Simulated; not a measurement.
Born–Oppenheimer molecular dynamics of H2S + H4N (8 atoms, charge 1, multiplicity 1). It starts from a relaxed structure.

These are results of RKS B3LYP-D4/def2-SVP, not measurements.

```yaml
ensemble: NVE (velocity Verlet)
time_step: 0.5 fs
steps_asked: 100
starting_velocities_drawn_for: 700 K
seed: 166062
```

First frame:

```xyz
8
Properties=species:S:1:pos:R:3
N -0.148 -0.282 -1.266
H 0.635 -0.798 -1.692
H -0.275 0.610 -1.763
H 0.070 -0.098 -0.231
H -1.007 -0.843 -1.351
S 0.709 0.171 1.821
H -0.400 -0.242 2.481
H 0.416 1.482 2.000
```

(1) What does the run give?

(2) What happens to the structure?

(3) How do temperature and energy run in time?

Results:

(1) The run went to its last step.

```
steps done                                               : 100
time covered                                             : 50 fs
mean temperature over the second half                    : 334 K
spread of the potential energy over the second half      : 6.3 meV per atom
mean potential energy of the second half above the start : 35.8 meV per atom
```

The conserved energy stayed within 0.6 meV per atom of its start (net change 0.31 meV per atom), so the integration is sound. A run of 0.05 ps of so small a system gives no equilibrium averages.

(2) The same pairs are bonded in the first frame and the last. Pairs count as bonded within 1.25 times the sum of covalent radii (0.12 Å more for H–H). Another seed would give other details.

(3) 
| time (fs) | T (K) | potential energy less start (eV) | conserved less start (meV/atom) |
| --- | --- | --- | --- |
| 0 | 700 | 0.000 | 0.00 |
| 1.5 | 514 | 0.147 | 0.36 |
| 3 | 330 | 0.292 | 0.59 |
| 4.5 | 434 | 0.208 | 0.28 |
| 6 | 479 | 0.172 | 0.14 |
| 7.5 | 332 | 0.290 | 0.50 |
| 9 | 349 | 0.275 | 0.34 |
| 10.5 | 417 | 0.222 | 0.30 |
| 12 | 426 | 0.215 | 0.30 |
| 13.5 | 376 | 0.254 | 0.33 |
| 15 | 300 | 0.313 | 0.33 |
| 16.5 | 243 | 0.358 | 0.45 |
| 18 | 333 | 0.287 | 0.26 |
| 19.5 | 345 | 0.276 | 0.13 |
| 21 | 169 | 0.416 | 0.53 |
| 22.5 | 206 | 0.386 | 0.41 |
| 24 | 350 | 0.273 | 0.19 |
| 25.5 | 303 | 0.309 | 0.23 |
| 27 | 168 | 0.417 | 0.58 |
| 28.5 | 306 | 0.307 | 0.25 |
| 30 | 382 | 0.248 | 0.15 |
| 31.5 | 258 | 0.346 | 0.48 |
| 33 | 284 | 0.325 | 0.36 |
| 34.5 | 353 | 0.271 | 0.20 |
| 36 | 296 | 0.317 | 0.45 |
| 37.5 | 350 | 0.274 | 0.31 |
| 39 | 390 | 0.242 | 0.23 |
| 40.5 | 321 | 0.297 | 0.38 |
| 42 | 318 | 0.300 | 0.42 |
| 43.5 | 436 | 0.206 | 0.23 |
| 45 | 440 | 0.203 | 0.20 |
| 46.5 | 321 | 0.298 | 0.49 |
| 48 | 359 | 0.267 | 0.30 |
| 49.5 | 389 | 0.244 | 0.30 |

Run time: 2.7 min on 1 thread of Arm Neoverse N1, on a shared host, peak memory 0.094 GiB.
